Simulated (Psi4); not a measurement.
# AlH2O (SMILES [O][AlH2]) at UB3LYP/6-31G(d) (Cartesian functions)

What is the vertical doublet–quartet gap of AlH2O at UB3LYP/6-31G* (Cartesian functions)? 

The results are computed with Psi4 1.11.

1 further run of the same task is left out (set aside as unsound or not needed).

**1. The system as given**

The species is AlH2O (4 atoms), meant as a doublet with charge 0. As SMILES, `[O][AlH2]`. The coordinates come from a PBE0-D4/def2-TZVP relaxation.

Bond lengths: O1–Al2 1.727 Å, Al2–H3 1.578 Å, Al2–H4 1.578 Å. Angles: O1–Al2–H3 115.8°, O1–Al2–H4 115.8°, H3–Al2–H4 128.3°.

**2. Energy and gradient at UB3LYP/6-31G(d) (Cartesian functions)**

alh2o.xyz reads:

```xyz
4
AlH2O
O      0.062600    -0.856300     1.401400
Al     0.011300     0.029900    -0.080400
H     -1.149600    -0.360800    -1.076000
H      1.131100     1.126800    -0.265300
```

calc.py reads:

```python
import psi4

psi4.set_memory(1600000000)
psi4.set_num_threads(1)
psi4.core.set_output_file('run.log', False)

with open('alh2o.xyz') as f:
    atoms = ''.join(f.readlines()[2:])
molecule = psi4.geometry('0 2\n' + atoms + 'symmetry c1')

psi4.set_options({
    'reference': 'uks',
    'puream': False,
    'e_convergence': 1e-09,
    'd_convergence': 1e-08,
    'scf_type': 'pk',
    'dft_radial_points': 99,
    'dft_spherical_points': 590,
    'maxiter': 200,
})

energy_value, wavefunction = psi4.gradient("b3lyp/6-31G*", return_wfn=True)
psi4.oeprop(wavefunction, "WIBERG_LOWDIN_INDICES", "MULLIKEN_CHARGES", "MAYER_INDICES", title="B3LYP")
print('gradient / Eh bohr^-1')
print(energy_value.np.round(6))
print(f'energy = {wavefunction.energy():.10f} Eh')
```

Run with:

```sh
$ python calc.py
```

run.log:

```text
[...]
  Running in c1 symmetry.
[...]
  Nuclear repulsion =   43.785130971524083
[...]
  Multiplicity = 2
[...]
  Nalpha       = 12
  Nbeta        = 11
[...]
    Number of basis functions: 38
[...]
   @UKS iter   1:  -318.32799051901270   -2.39093e-01   2.39332e-02 ADIIS/DIIS
[...]
   @UKS iter  14:  -318.80398618893997   -6.25278e-13   1.25745e-09 DIIS
[...]
   @S^2 Observed:                7.544065530E-01
[...]
    Orbital Energies [Eh]
    ---------------------
    Alpha Occupied:
       1A    -56.060039     2A    -19.192403     3A     -4.152253
       4A     -2.709192     5A     -2.703394     6A     -2.701737
       7A     -0.955071     8A     -0.432348     9A     -0.402818
      10A     -0.353756    11A     -0.337078    12A     -0.322629
    Alpha Virtual:
      13A     -0.050285    14A      0.012581    15A      0.035851
      16A      0.099457    17A      0.116131    18A      0.187128
      19A      0.219912    20A      0.273580    21A      0.445395
      22A      0.500455    23A      0.560061    24A      0.570299
      25A      0.714956    26A      0.925984    27A      0.935872
[...]
  @UKS Final Energy:  -318.80398618893997
   => Energetics <=
    Nuclear Repulsion Energy =             43.7851309715240831
    One-Electron Energy =                -528.9486728090834049
    Two-Electron Energy =                 188.9115520951577594
    DFT Exchange-Correlation Energy =     -22.5519964465384035
    Empirical Dispersion Energy =           0.0000000000000000
    VV10 Nonlocal Energy =                  0.0000000000000000
    Total Energy =                       -318.8039861889399162
[...]
 Multipole Moments:
 ------------------------------------------------------------------------------------
     Multipole            Electronic (a.u.)      Nuclear  (a.u.)        Total (a.u.)
 ------------------------------------------------------------------------------------
 L = 1.  Multiply by 2.5417464519 to convert [e a0] to [Debye]
 Dipole X            :          0.0347399           -0.0547747           -0.0200348
 Dipole Y            :         -0.5944800            0.9427464            0.3482664
 Dipole Z            :          0.9935497           -1.5760525           -0.5825027
 Magnitude           :                                                    0.6789701
[...]
  -Total Gradient:
     Atom            X                  Y                   Z
    ------   -----------------  -----------------  -----------------
       1       -0.000180313709     0.003090407575    -0.005163985505
       2        0.000156865760    -0.002386381706     0.003997942224
       3        0.000872257234     0.000212825258     0.000883255801
       4       -0.000848962060    -0.000914171356     0.000278302841
[...]
  Mulliken Charges: (a.u.)
   Center  Symbol    Alpha    Beta     Spin     Total
       1     O     4.67417  3.70358  0.97059 -0.37775
       2    AL     6.19103  6.26835 -0.07732  0.54063
       3     H     0.56741  0.51404  0.05337 -0.08145
       4     H     0.56739  0.51404  0.05336 -0.08143
   Total alpha = 12.00000, Total beta = 11.00000, Total charge =  0.00000
  Mayer Bond Indices:
  Total Bond Index:
  Irrep: 1 Size: 4 x 4
[...]
```

Standard output:

```text
gradient / Eh bohr^-1
[[-0.00018   0.00309  -0.005164]
 [ 0.000157 -0.002386  0.003998]
 [ 0.000872  0.000213  0.000883]
 [-0.000849 -0.000914  0.000278]]
energy = -318.8039861889 Eh
```

It took 9 s on 1 thread of AMD EPYC 9R45 (Zen 5), shared host; peak memory 0.45 GiB.

**3. The quartet**

job.inp reads:

```
memory 1.6 GB

molecule system {
  0 4
  O
  Al 1 1.727343
  H 2 1.578466 1 115.84472
  H 2 1.578395 3 128.30893 1 -179.98752
  symmetry c1
}

set globals {
  basis                6-31G*
  reference            uks
  puream               false
  e_convergence        1e-09
  d_convergence        1e-08
  scf_type             pk
  dft_radial_points    99
  dft_spherical_points 590
  maxiter              200
}

result, w = gradient('b3lyp', return_wfn=True)
oeprop(w, 'QUADRUPOLE', 'DIPOLE', 'LOWDIN_CHARGES', title='B3LYP')
```

Run with:

```sh
$ psi4 job.inp job.out -n 1
```

job.out, shortened:

```text
[...]
  Running in c1 symmetry.
[...]
  Nuclear repulsion =   43.785126945376966
[...]
  Multiplicity = 4
[...]
  Nalpha       = 13
  Nbeta        = 10
[...]
    Number of basis functions: 38
[...]
   @UKS iter   1:  -318.18545914757357   -9.65614e-02   2.16608e-02 DIIS/ADIIS
[...]
   @UKS iter  17:  -318.60936449641480    5.68434e-14   2.38389e-09 DIIS
[...]
   @S^2 Observed:                3.760392894E+00
[...]
  @UKS Final Energy:  -318.60936449641480
   => Energetics <=
    Nuclear Repulsion Energy =             43.7851269453769660
    One-Electron Energy =                -528.0036227019536454
    Two-Electron Energy =                 188.0798125476354130
    DFT Exchange-Correlation Energy =     -22.4706812874735640
    Empirical Dispersion Energy =           0.0000000000000000
    VV10 Nonlocal Energy =                  0.0000000000000000
    Total Energy =                       -318.6093644964147984
[...]
  -Total Gradient:
     Atom            X                  Y                   Z
    ------   -----------------  -----------------  -----------------
       1       -0.000007033022     0.000001178163     0.055554527344
       2        0.000026413475     0.000011479285    -0.046726349645
       3       -0.000008809839     0.009279208327    -0.004407388293
       4       -0.000010573166    -0.009291864727    -0.004415268286
[...]
 Multipole Moments:
 ------------------------------------------------------------------------------------
     Multipole            Electronic (a.u.)      Nuclear  (a.u.)        Total (a.u.)
 ------------------------------------------------------------------------------------
 L = 1.  Multiply by 2.5417464519 to convert [e a0] to [Debye]
 Dipole X            :          0.0001306            0.0002472            0.0003778
 Dipole Y            :          0.0000153           -0.0000765           -0.0000611
 Dipole Z            :         -1.6852250            1.8373113            0.1520863
 Magnitude           :                                                    0.1520868
 L = 2.  Multiply by 1.3450342976 to convert [e a0^2] to [Debye ang]
 Quadrupole XX       :        -17.2996566            0.0000003          -17.2996563
 Quadrupole XY       :         -0.0010853            0.0013685            0.0002832
[...]
```

Run time: 11 s. Hardware: 1 thread of AMD EPYC 9R45 (Zen 5), shared host; peak memory 0.45 GiB.

**4. Results**

At UB3LYP/6-31G* (Cartesian functions):

| quantity | value |
| --- | --- |
| doublet: total energy | -318.80399 Eh |
| doublet: dipole moment | 1.73 D |
| doublet: HOMO energy (highest over α and β) | -8.47 eV |
| doublet: LUMO energy (lowest over α and β) | -4.52 eV |
| doublet: ⟨S²⟩ | 0.754 |
| doublet: largest force on an atom | 0.310 eV/Å |
| quartet: total energy | -318.60936 Eh |
| quartet: dipole moment | 0.39 D |
| quartet: HOMO energy (highest over α and β) | -3.50 eV |
| quartet: ⟨S²⟩ | 3.760 |
| quartet: largest force on an atom | 2.857 eV/Å |
| vertical energy of the quartet above the doublet | 5.296 eV |

**Reading.** At this shape the quartet lies 5.30 eV (511 kJ/mol) above the doublet. The largest force (doublet) is 0.31 eV/Å: the shape isn't a stationary point for this species at this level.
